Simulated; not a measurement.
Results of r²SCAN (plane waves, PAW) for 1T (CdI2-type) HfS₂.

Settings: plane-wave cutoff 600 eV, 12×12×8 k mesh (along the axes of the cell as run), finite displacements, scalar-relativistic PAW data made under PBE.

Computed at the level's own relaxed cell.

```
CELL_PARAMETERS angstrom
      3.64756     0.00000     0.00000
     -1.82378     3.15888     0.00000
      0.00000     0.00000     6.13447
ATOMIC_POSITIONS crystal
  Hf 0.00000 0.00000 0.00000
  S  0.33333 0.66667 0.23355
  S  0.66667 0.33333 0.76645
```

Harmonic phonon frequencies (cm⁻¹; i marks an imaginary mode; at Γ without the LO shift):

```csv
q point,frequencies
Γ,0 0 0 154 154 262 262 308 328
M,57 80 150 214 249 262 280 306 336
A,16 16 30 157 157 260 260 325 328
```

No imaginary mode appears at these points.

Note: the cell comes from a level without a dispersion term, which matters for the spacing of layers, chains or molecules; the cell has widely spaced layers and the level no dispersion term, so their spacing and the moduli can rest on weak binding.
